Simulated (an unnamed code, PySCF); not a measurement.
Species: CH3OS (charge 0, doublet). It need not be the lowest isomer of its formula. SMILES: O=[S]C
Geometry: optimised at B3LYP-D3(BJ)/def2-TZVP (unnamed code).


Wanted: enthalpy of formation at 298 K (from the atomisation energy, B3LYP-D3(BJ)/def2-TZVP harmonic zero-point and thermal terms from PySCF, and the atoms' enthalpies of formation in the G2/97 table; no spin-orbit terms, and no core term in the frozen-core levels), in kcal/mol. Valence correlation only, unless marked. UHF or UKS for open shells. No spin-orbit coupling. No relativistic terms. The coupled-cluster limit lacks core correlation, which all-electron functionals hold. CBS marks a two-point X^-3 extrapolation of the correlation energy; Hartree-Fock from the larger set. [CCSD(T)-MP2]/basis is that difference in the basis named.

```csv
level,program,enthalpy of formation at 298 K (kcal/mol)
BLYP-D3(BJ)/def2-TZVPD,unnamed code + dftd3,-24.1
revPBE/def2-TZVPD,unnamed code,-16.8
r2SCAN/def2-TZVPD,unnamed code,-23.6
r2SCAN-D4/def2-TZVPD,unnamed code + dftd4,-24.1
B3LYP-D4/def2-TZVPD,unnamed code + dftd4,-18.6
PBE0-D3(BJ)/def2-TZVPD,unnamed code + dftd3,-20.6
PBE0/def2-TZVP,unnamed code,-18.2
TPSSh-D3(BJ)/def2-TZVPD,PySCF + dftd3,-21.1
r2SCAN0/def2-TZVPD,unnamed code,-9.3
PW6B95-D3(BJ)/def2-TZVPD,PySCF + dftd3,-20.0
MN15/def2-TZVPD,PySCF,-18.3
CAM-B3LYP/def2-TZVPD,unnamed code,-17.3
LC-wPBE/def2-TZVPD,unnamed code,-15.3
wB97X-V/def2-TZVPD,unnamed code,-19.8
B2GP-PLYP-D4/def2-TZVPD,unnamed code + dftd4,-9.0
MP2/6-31G,unnamed code,127.7
RI-MP2/aug-cc-pV(T+d)Z,unnamed code,-12.4
RI-MP2/cc-pV(Q+d)Z,unnamed code,-17.7
CCSD/cc-pV(D+d)Z,unnamed code,45.4
CCSD(T)/aug-cc-pV(D+d)Z,unnamed code,24.7
"RI-MP2/CBS(cc-pV(T+d)Z,cc-pV(Q+d)Z)+[CCSD(T)-MP2]/cc-pV(T+d)Z",unnamed code,-16.6
```
